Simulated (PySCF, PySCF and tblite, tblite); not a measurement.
# C₃H₈O₂: conformers and averaged spectra, part 4 of 4

PySCF and tblite. Atoms count from 0. Earlier steps stand in the parts before.

## (26) Couplings, conformer 1: B3LYP/pcSseg-1+pcJ-1

Job settings and geometry (Å):

```
{"job": {"xc": "B3LYP", "basis": {"default": "pcSseg-1", "H": "pcJ-1"}, "nuclei": ["H", "F", "P", "Si", "B"], "kind": "j"}, "charge": 0, "multiplicity": 1}
C      1.958590    -0.005131     0.450444
O      0.650851     0.460508     0.331419
C     -0.219045    -0.431729    -0.310625
C     -1.525773     0.302025    -0.509698
O     -1.332804     1.470838    -1.248988
H      2.012889    -0.934387     1.051147
H      2.415199    -0.212119    -0.537876
H      2.551040     0.770978     0.955362
H      0.196139    -0.731662    -1.294769
H     -0.366160    -1.352981     0.290099
H     -2.232591    -0.341254    -1.057936
H     -1.970935     0.509302     0.485267
H     -0.575172     1.909047    -0.840084
```

The program printed:

```text
coarse grid: 10392 points
cycle   1  E = -269.3687118901  dE =  5.095e-01  |g| = 8.244e-01  |ddm| = 2.570e+00
cycle   2  E = -269.1961662661  dE =  1.725e-01  |g| = 1.281e+00  |ddm| = 1.673e+00
cycle   3  E = -269.4878953187  dE = -2.917e-01  |g| = 8.411e-02  |ddm| = 1.152e+00
cycle   4  E = -269.4889975331  dE = -1.102e-03  |g| = 3.878e-02  |ddm| = 7.149e-02
cycle   5  E = -269.4892887025  dE = -2.912e-04  |g| = 1.121e-02  |ddm| = 2.997e-02
cycle   6  E = -269.4893066076  dE = -1.791e-05  |g| = 3.794e-03  |ddm| = 8.995e-03
cycle   7  E = -269.4893094798  dE = -2.872e-06  |g| = 4.380e-04  |ddm| = 3.143e-03
final grid: 99016 points
cycle   8  E = -269.5489727081  dE = -3.588e-05  |g| = 6.442e-03  |ddm| = 1.644e-02
cycle   9  E = -269.5489665484  dE =  6.160e-06  |g| = 8.617e-03  |ddm| = 8.859e-03
cycle  10  E = -269.5489814242  dE = -1.488e-05  |g| = 9.181e-04  |ddm| = 5.039e-03
cycle  11  E = -269.5489815813  dE = -1.571e-07  |g| = 1.480e-04  |ddm| = 8.205e-04
cycle  12  E = -269.5489815856  dE = -4.363e-09  |g| = 4.062e-05  |ddm| = 1.387e-04
cycle  13  E = -269.5489815859  dE = -2.251e-10  |g| = 1.941e-05  |ddm| = 3.781e-05
converged SCF energy = -269.5489815859

Indirect spin-spin couplings (Hz)
  i      j    bonds     total        FC       PSO       DSO        SD
  5 H    6 H    2     -9.428    -9.233     2.125    -2.320         -
  5 H    7 H    2    -12.462   -12.208     2.240    -2.494         -
  5 H    8 H    4      0.728     0.863     0.431    -0.566         -
  5 H    9 H    4      0.491     0.352    -1.028     1.166         -
  5 H   10 H    5     -0.297    -0.119     0.912    -1.090         -
  5 H   11 H    5     -0.166    -0.012     0.632    -0.786         -
  5 H   12 H    6     -0.316    -0.160     0.882    -1.038         -
  6 H    7 H    2    -12.351   -12.100     2.239    -2.490         -
  6 H    8 H    4      0.405     0.185    -1.371     1.591         -
  6 H    9 H    4      0.636     0.826     0.731    -0.922         -
  6 H   10 H    5     -0.313    -0.132     0.865    -1.046         -
  7 H    8 H    4     -0.728    -0.392     1.513    -1.849         -
  7 H    9 H    4     -0.880    -0.541     1.534    -1.872         -
  7 H   11 H    5     -0.257    -0.076     0.823    -1.004         -
  8 H    9 H    2     -9.320    -9.267     1.733    -1.786         -
  8 H   10 H    3      3.476     3.496     0.131    -0.151         -
  8 H   11 H    3     12.129    12.579     2.330    -2.780         -
  8 H   12 H    4     -0.429    -0.259     0.130    -0.300         -
  9 H   10 H    3      0.969     1.029     0.275    -0.335         -
  9 H   11 H    3      2.690     2.696     0.103    -0.109         -
  9 H   12 H    4     -0.875    -0.483     1.618    -2.009         -
 10 H   11 H    2    -12.883   -12.767     1.866    -1.982         -
 10 H   12 H    3     15.702    16.250     3.880    -4.428         -
 11 H   12 H    3     -0.200     0.046     0.932    -1.179         -
```

Run time: 11 s. Hardware: 1 thread of Arm Neoverse V2, shared host; peak memory 0.76 GiB.

In short: HOMO -7.36 eV, LUMO 1.11 eV; dipole 2.50 D.

## (27) Couplings, conformer 2: B3LYP/pcSseg-1+pcJ-1

Job settings and geometry (Å):

```
{"job": {"xc": "B3LYP", "basis": {"default": "pcSseg-1", "H": "pcJ-1"}, "nuclei": ["H", "F", "P", "Si", "B"], "kind": "j"}, "charge": 0, "multiplicity": 1}
C      1.488978    -0.848311    -0.216875
O      0.202704    -1.048300     0.293070
C     -0.388776     0.093148     0.867058
C     -0.993717     0.980400    -0.206748
O     -1.845357     0.237232    -1.026089
H      1.515790    -0.119886    -1.049387
H      2.185989    -0.495398     0.567483
H      1.850832    -1.814680    -0.594637
H     -1.190225    -0.279789     1.524192
H      0.337914     0.651600     1.489341
H     -1.574090     1.789264     0.266828
H     -0.186691     1.472324    -0.790363
H     -1.407739    -0.617118    -1.141600
```

The program printed:

```text
coarse grid: 10392 points
cycle   1  E = -269.3651114213  dE =  5.010e-01  |g| = 8.274e-01  |ddm| = 2.571e+00
cycle   2  E = -269.1929990928  dE =  1.721e-01  |g| = 1.283e+00  |ddm| = 1.683e+00
cycle   3  E = -269.4847368457  dE = -2.917e-01  |g| = 8.909e-02  |ddm| = 1.159e+00
cycle   4  E = -269.4860068975  dE = -1.270e-03  |g| = 3.988e-02  |ddm| = 7.610e-02
cycle   5  E = -269.4863214191  dE = -3.145e-04  |g| = 1.178e-02  |ddm| = 3.217e-02
cycle   6  E = -269.4863416317  dE = -2.021e-05  |g| = 3.993e-03  |ddm| = 9.264e-03
cycle   7  E = -269.4863447176  dE = -3.086e-06  |g| = 4.692e-04  |ddm| = 3.244e-03
final grid: 99016 points
cycle   8  E = -269.5463267107  dE = -3.853e-05  |g| = 6.292e-03  |ddm| = 1.775e-02
cycle   9  E = -269.5463201743  dE =  6.536e-06  |g| = 8.617e-03  |ddm| = 8.735e-03
cycle  10  E = -269.5463349668  dE = -1.479e-05  |g| = 9.205e-04  |ddm| = 5.041e-03
cycle  11  E = -269.5463351246  dE = -1.578e-07  |g| = 1.812e-04  |ddm| = 8.618e-04
cycle  12  E = -269.5463351310  dE = -6.391e-09  |g| = 4.834e-05  |ddm| = 1.673e-04
cycle  13  E = -269.5463351313  dE = -3.266e-10  |g| = 2.388e-05  |ddm| = 4.791e-05
converged SCF energy = -269.5463351313

Indirect spin-spin couplings (Hz)
  i      j    bonds     total        FC       PSO       DSO        SD
  5 H    6 H    2     -9.124    -8.948     2.048    -2.224         -
  5 H    7 H    2    -12.505   -12.286     2.150    -2.369         -
  5 H    8 H    4     -1.056    -0.686     1.777    -2.147         -
  5 H    9 H    4      0.366     0.470     0.204    -0.308         -
  5 H   10 H    5     -0.386    -0.223     0.838    -1.002         -
  5 H   12 H    6      0.206     0.054    -1.114     1.267         -
  6 H    7 H    2    -13.141   -12.892     2.207    -2.457         -
  6 H    8 H    4     -0.352    -0.072     1.244    -1.524         -
  6 H    9 H    4      0.273     0.016    -1.407     1.665         -
  6 H   10 H    5     -0.268    -0.081     0.919    -1.106         -
  6 H   12 H    6     -0.152     0.017     0.887    -1.055         -
  7 H    8 H    4      0.201     0.505     1.708    -2.012         -
  7 H    9 H    4     -0.636    -0.307     1.547    -1.876         -
  7 H   10 H    5     -0.341    -0.067     1.389    -1.663         -
  7 H   11 H    5     -0.305    -0.123     0.792    -0.973         -
  8 H    9 H    2    -13.323   -13.215     1.808    -1.917         -
  8 H   10 H    3      4.312     4.312     0.119    -0.120         -
  8 H   11 H    3     13.283    13.735     2.316    -2.768         -
  8 H   12 H    4     -0.450    -0.334    -0.144     0.029         -
  9 H   10 H    3      0.575     0.632     0.330    -0.387         -
  9 H   11 H    3      2.869     2.864     0.046    -0.041         -
  9 H   12 H    4     -0.735    -0.351     1.575    -1.960         -
 10 H   11 H    2    -13.190   -13.112     1.760    -1.838         -
 10 H   12 H    3     14.588    15.120     3.754    -4.287         -
 11 H   12 H    3     -1.021    -0.718     1.264    -1.567         -
```

It took 11 s on 1 thread of Arm Neoverse V2, shared host; peak memory 0.76 GiB.

Key values: HOMO -7.15 eV, LUMO 0.99 eV; dipole 2.45 D.

## (28) Couplings, conformer 3: B3LYP/pcSseg-1+pcJ-1

Job settings and geometry (Å):

```
{"job": {"xc": "B3LYP", "basis": {"default": "pcSseg-1", "H": "pcJ-1"}, "nuclei": ["H", "F", "P", "Si", "B"], "kind": "j"}, "charge": 0, "multiplicity": 1}
C     -1.890903     0.347401    -0.070452
O     -1.037754    -0.155487     0.912754
C      0.168980    -0.670666     0.434845
C      1.209156     0.396121     0.109120
O      2.411116    -0.174535    -0.330774
H     -1.496485     1.255914    -0.566129
H     -2.099796    -0.404957    -0.857650
H     -2.840380     0.612497     0.416502
H      0.569257    -1.323725     1.230798
H      0.015486    -1.307732    -0.460182
H      0.851488     1.041046    -0.709724
H      1.340096     1.049770     0.994985
H      2.795351    -0.665161     0.403433
```

The program printed:

```text
coarse grid: 10392 points
cycle   1  E = -269.3639080232  dE =  4.904e-01  |g| = 8.199e-01  |ddm| = 2.582e+00
cycle   2  E = -269.2145971781  dE =  1.493e-01  |g| = 1.235e+00  |ddm| = 1.593e+00
cycle   3  E = -269.4817488437  dE = -2.672e-01  |g| = 8.401e-02  |ddm| = 1.043e+00
cycle   4  E = -269.4828143433  dE = -1.065e-03  |g| = 3.978e-02  |ddm| = 6.996e-02
cycle   5  E = -269.4831425098  dE = -3.282e-04  |g| = 9.184e-03  |ddm| = 3.156e-02
cycle   6  E = -269.4831531656  dE = -1.066e-05  |g| = 4.251e-03  |ddm| = 8.413e-03
cycle   7  E = -269.4831566477  dE = -3.482e-06  |g| = 2.924e-04  |ddm| = 3.494e-03
final grid: 99016 points
cycle   8  E = -269.5422838206  dE = -3.434e-05  |g| = 6.303e-03  |ddm| = 1.500e-02
cycle   9  E = -269.5422772129  dE =  6.608e-06  |g| = 8.631e-03  |ddm| = 8.844e-03
cycle  10  E = -269.5422921525  dE = -1.494e-05  |g| = 8.809e-04  |ddm| = 5.111e-03
cycle  11  E = -269.5422922956  dE = -1.431e-07  |g| = 1.701e-04  |ddm| = 8.192e-04
cycle  12  E = -269.5422923012  dE = -5.623e-09  |g| = 4.322e-05  |ddm| = 1.576e-04
cycle  13  E = -269.5422923015  dE = -2.557e-10  |g| = 2.150e-05  |ddm| = 4.223e-05
converged SCF energy = -269.5422923015

Indirect spin-spin couplings (Hz)
  i      j    bonds     total        FC       PSO       DSO        SD
  5 H    6 H    2     -8.954    -8.775     2.059    -2.238         -
  5 H    7 H    2    -12.488   -12.262     2.175    -2.400         -
  5 H    8 H    4     -0.991    -0.620     1.749    -2.120         -
  5 H    9 H    4      0.300     0.439     0.371    -0.510         -
  6 H    7 H    2    -13.223   -12.971     2.204    -2.456         -
  6 H    8 H    4     -0.375    -0.089     1.273    -1.560         -
  6 H    9 H    4      0.344     0.061    -1.514     1.798         -
  6 H   11 H    5     -0.267    -0.031     1.152    -1.388         -
  6 H   12 H    6     -0.181     0.012     0.901    -1.094         -
  7 H    9 H    4     -0.642    -0.317     1.483    -1.809         -
  7 H   10 H    5     -0.255    -0.088     0.791    -0.958         -
  7 H   11 H    5     -0.171     0.008     0.796    -0.974         -
  7 H   12 H    6     -0.165     0.049     1.044    -1.258         -
  8 H    9 H    2    -13.002   -12.950     1.630    -1.682         -
  8 H   10 H    3     13.678    14.128     2.335    -2.785         -
  8 H   11 H    3      5.704     5.741     0.298    -0.335         -
  8 H   12 H    4      0.162    -0.058    -1.464     1.683         -
  9 H   10 H    3      5.934     5.952     0.178    -0.196         -
  9 H   11 H    3     12.243    12.669     2.320    -2.746         -
  9 H   12 H    4     -0.336    -0.122     0.674    -0.888         -
 10 H   11 H    2    -12.604   -12.537     1.690    -1.757         -
 10 H   12 H    3     17.120    17.661     4.008    -4.549         -
 11 H   12 H    3      2.900     3.062     0.641    -0.804         -
```

Run time: 11 s. Hardware: 1 thread of Arm Neoverse V2, shared host; peak memory 0.75 GiB.

In short: HOMO -7.00 eV, LUMO 0.88 eV; dipole 0.46 D.

## (29) Couplings, conformer 4: B3LYP/pcSseg-1+pcJ-1

Job settings and geometry (Å):

```
{"job": {"xc": "B3LYP", "basis": {"default": "pcSseg-1", "H": "pcJ-1"}, "nuclei": ["H", "F", "P", "Si", "B"], "kind": "j"}, "charge": 0, "multiplicity": 1}
C     -2.097855    -0.166302     0.246802
O     -0.937388    -0.455310    -0.464177
C      0.131614     0.384376    -0.161341
C      1.331234    -0.034534    -0.990593
O      2.443502     0.783043    -0.757763
H     -2.871231    -0.885344    -0.059158
H     -1.947318    -0.257166     1.342144
H     -2.468220     0.857904     0.040780
H     -0.107923     1.447144    -0.373561
H      0.387388     0.327026     0.921217
H      1.538001    -1.106300    -0.803410
H      1.074458     0.057032    -2.056824
H      2.747185     0.627453     0.142707
```

The program printed:

```text
coarse grid: 10392 points
cycle   1  E = -269.3643247075  dE =  5.045e-01  |g| = 8.213e-01  |ddm| = 2.578e+00
cycle   2  E = -269.2082821481  dE =  1.560e-01  |g| = 1.248e+00  |ddm| = 1.635e+00
cycle   3  E = -269.4829639198  dE = -2.747e-01  |g| = 8.287e-02  |ddm| = 1.085e+00
cycle   4  E = -269.4839360056  dE = -9.721e-04  |g| = 4.163e-02  |ddm| = 6.741e-02
cycle   5  E = -269.4842637391  dE = -3.277e-04  |g| = 1.002e-02  |ddm| = 3.090e-02
cycle   6  E = -269.4842768448  dE = -1.311e-05  |g| = 4.125e-03  |ddm| = 9.262e-03
cycle   7  E = -269.4842804004  dE = -3.556e-06  |g| = 3.339e-04  |ddm| = 3.496e-03
final grid: 99016 points
cycle   8  E = -269.5444185545  dE = -3.610e-05  |g| = 6.319e-03  |ddm| = 1.594e-02
cycle   9  E = -269.5444126204  dE =  5.934e-06  |g| = 8.455e-03  |ddm| = 8.829e-03
cycle  10  E = -269.5444269682  dE = -1.435e-05  |g| = 8.736e-04  |ddm| = 4.957e-03
cycle  11  E = -269.5444271091  dE = -1.408e-07  |g| = 1.668e-04  |ddm| = 8.205e-04
cycle  12  E = -269.5444271145  dE = -5.479e-09  |g| = 4.080e-05  |ddm| = 1.533e-04
cycle  13  E = -269.5444271148  dE = -2.307e-10  |g| = 1.941e-05  |ddm| = 3.738e-05
converged SCF energy = -269.5444271148

Indirect spin-spin couplings (Hz)
  i      j    bonds     total        FC       PSO       DSO        SD
  5 H    6 H    2    -12.359   -12.105     2.241    -2.496         -
  5 H    7 H    2    -12.300   -12.044     2.252    -2.508         -
  5 H    8 H    4     -0.814    -0.475     1.531    -1.869         -
  5 H    9 H    4     -0.782    -0.447     1.513    -1.848         -
  5 H   10 H    5     -0.192    -0.038     0.734    -0.887         -
  5 H   11 H    5     -0.215    -0.057     0.761    -0.919         -
  5 H   12 H    6     -0.197    -0.021     0.858    -1.034         -
  6 H    7 H    2     -9.355    -9.163     2.122    -2.314         -
  6 H    8 H    4      0.663     0.821     0.571    -0.730         -
  6 H    9 H    4      0.460     0.267    -1.249     1.441         -
  7 H    8 H    4      0.430     0.254    -1.190     1.366         -
  7 H    9 H    4      0.663     0.820     0.568    -0.725         -
  8 H    9 H    2     -8.469    -8.471     1.561    -1.559         -
  8 H   10 H    3     12.207    12.646     2.347    -2.785         -
  8 H   11 H    3      6.173     6.194     0.186    -0.207         -
  8 H   12 H    4     -0.377    -0.145     0.758    -0.991         -
  9 H   10 H    3      5.557     5.610     0.289    -0.342         -
  9 H   11 H    3     12.674    13.122     2.342    -2.790         -
 10 H   11 H    2    -13.111   -13.031     1.751    -1.831         -
 10 H   12 H    3      3.152     3.316     0.598    -0.762         -
 11 H   12 H    3     17.551    18.103     4.024    -4.576         -
```

Wall time 11 s (1 thread of Arm Neoverse V2, shared host); peak memory 0.76 GiB.

In short: HOMO -7.28 eV, LUMO 0.88 eV; dipole 2.11 D.

## (30) Boltzmann average: properties at PBE0/pcSseg-1

Job settings and geometry (Å):

```
{"job": {"study": "conf", "smiles": "COCCO", "search": {"seed": 4692, "n_embed": 150, "ff_keep": 22, "window": 4.0, "nmax": 7, "temps": [220, 260, 298.15, 340, 380], "t_ref": 298.15, "order": 0.0005, "geom": true}, "level": {"nmr": {"xc": "PBE0", "basis": "pcSseg-1"}, "sp": {"xc": "PBE0", "basis": "def2-TZVP"}, "j": {"xc": "B3LYP", "basis": {"default": "pcSseg-1", "H": "pcJ-1"}, "nuclei": ["H", "F", "P", "Si", "B"], "top": 4}}, "kind": "conf"}, "charge": 0, "multiplicity": 1}
C      1.958590    -0.005131     0.450444
O      0.650851     0.460508     0.331419
C     -0.219045    -0.431729    -0.310625
C     -1.525773     0.302025    -0.509698
O     -1.332804     1.470838    -1.248988
H      2.012889    -0.934387     1.051147
H      2.415199    -0.212119    -0.537876
H      2.551040     0.770978     0.955362
H      0.196139    -0.731662    -1.294769
H     -0.366160    -1.352981     0.290099
H     -2.232591    -0.341254    -1.057936
H     -1.970935     0.509302     0.485267
H     -0.575172     1.909047    -0.840084
```

The program printed:

```text
conformer  sym    E(xTB)   E(DFT)   G(298.15 K)  weight  dipole/D
    1     C1      0.000    0.000    0.000   0.8921    2.335
    2     C1      0.313    1.327    1.366   0.0890    2.298
    3     C1      1.098    4.019    3.947   0.0011    0.465
    4     C1      1.480    2.780    2.476   0.0137    1.984
    5     C1      1.663    4.246    4.112   0.0009    2.263
    6     C1      1.746    3.499    3.599   0.0021    1.895
    7     C1      2.515    4.226    3.915   0.0012    1.869

mean shielding (ppm) by class
class atoms           220 K      260 K   298.15 K      340 K      380 K
  0 C  0            124.929    125.025    125.116    125.208    125.284
  1 O  1            320.712    321.109    321.481    321.851    322.152
  2 C  2            108.884    108.918    108.948    108.975    108.997
  3 C  3            121.695    121.827    121.947    122.063    122.154
  4 O  4            310.593    310.682    310.762    310.836     310.89
  5 H  5,6,7         27.911     27.914     27.917      27.92     27.922
  6 H  8,9            28.13     28.124     28.119     28.113     28.108
  7 H  10,11         27.664     27.665     27.665     27.666     27.666
  8 H  12             29.94      29.95     29.965     29.991     30.022
```

The search (ETKDG and KDG, MMFF94s, GFN2-xTB) embedded 150 structures, kept 11 distinct ones after the force field and 11 after xTB; 7 were carried on (window 4.0 kcal/mol at the search's own energies). Energies: PBE0/def2-TZVP with D3(BJ).

Conformer by conformer (298 K):

```csv
no.,group,mirror pair,ΔE xTB,ΔE DFT,ΔG,weight (%),μ (D),C0–O1–C2–C3 (°),O1–C2–C3–O4 (°),C2–C3–O4–H12 (°),"A, B, C (GHz)"
1,C1,yes,0.00,0.00,0.00,89.2,2.33,-173,58,-48,"12.83, 2.85, 2.54"
2,C1,yes,0.31,1.33,1.37,8.9,2.30,82,52,-39,"9.74, 3.24, 2.99"
3,C1,yes,1.10,4.02,3.95,0.1,0.47,79,178,-66,"15.18, 2.43, 2.30"
4,C1,yes,1.48,2.78,2.48,1.4,1.98,180,179,68,"22.55, 2.16, 2.06"
5,C1,yes,1.66,4.25,4.11,0.1,2.26,80,175,66,"15.17, 2.42, 2.30"
6,C1,yes,1.75,3.50,3.60,0.2,1.90,-76,70,62,"8.36, 3.72, 2.86"
7,C1,yes,2.52,4.23,3.92,0.1,1.87,-83,-177,178,"15.44, 2.43, 2.32"
```

Energies in kcal/mol. ΔG holds xTB vibrations and rotation, symmetry numbers and mirror pairs.

Weights (%) by temperature:

```csv
no.,220 K,260 K,298 K,340 K,380 K
1,95.3,92.4,89.2,85.4,81.7
2,4.4,6.7,8.9,11.1,13.0
4,0.3,0.7,1.4,2.3,3.3
6,0.0,0.1,0.2,0.4,0.7
7,0.0,0.0,0.1,0.3,0.5
3,0.0,0.0,0.1,0.3,0.4
```

How the weights hang on the way they are made:

```csv
scheme,1,2,4,6,7,3,mean μ (D)
DFT free energy,89,9,1,0,0,0,2.32
"DFT energy, symmetry counted",89,10,1,0,0,0,2.33
DFT energy alone,89,10,1,0,0,0,2.33
"xTB energy, symmetry counted",51,30,4,3,1,8,2.14
xTB free energy,50,27,7,2,1,9,2.12
lowest conformer only,100,0,0,0,0,0,2.33
equal weights,14,14,14,14,14,14,1.87
conformers found from three starts alone,90,9,1,0,0,0,2.33
```

Shifts against references run at the same level (1H TMS 31.27, 17O H2O 334.6, 13C TMS 184.4 ppm of shielding), by class of atoms, at 298 K:

```csv
atoms,environment,no. 1,no. 2,no. 4,average
C2,sp3 CH2 bonded to O,75.6,73.9,76.9,75.5
C3,sp3 CH2 bonded to O,63.0,57.0,64.3,62.5
C0,methyl carbon bonded to O,59.7,55.5,59.6,59.3
"H10, H11",hydrogen on an sp3 CH2 bonded to O,3.61,3.55,3.62,3.60
"H5, H6, H7",hydrogen on a methyl carbon bonded to O,3.36,3.24,3.33,3.35
"H8, H9",hydrogen on an sp3 CH2 bonded to O,3.13,3.38,3.04,3.15
H12,hydrogen on an alcohol oxygen,1.33,1.36,-0.38,1.30
O4,alcohol oxygen,24.1,20.2,22.5,23.8
O1,ether oxygen,14.6,-2.7,14.7,13.1
```

Couplings (Hz, B3LYP/pcSseg-1+pcJ-1; one pair named for each class), from conformers that hold 100 % of the weight:

```csv
pair,bonds,no. 1,no. 2,no. 4,average
H10–H11,2,-12.9,-13.2,-13.1,-12.9
H5–H6,2,-11.4,-11.6,-11.3,-11.4
H8–H9,2,-9.3,-13.3,-8.5,-9.7
H10–H12,3,7.8,6.8,10.3,7.7
H8–H11,3,6.5,6.9,5.9,6.6
H8–H10,3,3.1,3.6,12.4,3.3
H8–H12,4,-0.7,-0.6,-0.2,-0.6
```

Effective distances for nuclear Overhauser effects, ⟨r⁻⁶⟩^(−1/6) over all pairs of two classes (Å): H10···H12 2.54; H8···H10 2.57; H5···H8 2.81; H8···H12 2.99; H5···H12 3.79; H5···H10 4.11.

## (31) Summary of results

This closing draws on all 4 parts.

| quantity | value |
| --- | --- |
| conformers | 7; the first in weight is no. 1 (C1), 89 % at 298 K |
| root-mean-square dipole | 2.33 D |
| averaged 13C shifts (PBE0/pcSseg-1) | 75.5, 62.5, 59.3 ppm |
| averaged 1H shifts (PBE0/pcSseg-1) | 3.60, 3.35, 3.15, 1.30 ppm |

**Reading.** At 298 K conformer 1 holds 89 % of the ensemble (95 % at 220 K, 82 % at 380 K). Among conformers over 5 %, C3 differs by 6.0 ppm, while the average moves by 0.5 ppm from 220 to 380 K. Among vicinal couplings, H8–H10 differs most between the conformers listed (3.1 for no. 1, 3.6 for no. 2, 12.4 for no. 4; average 3.3 Hz). Protons on O, N, S or Se exchange and bind to solvent, so their values hold for the lone molecule only.
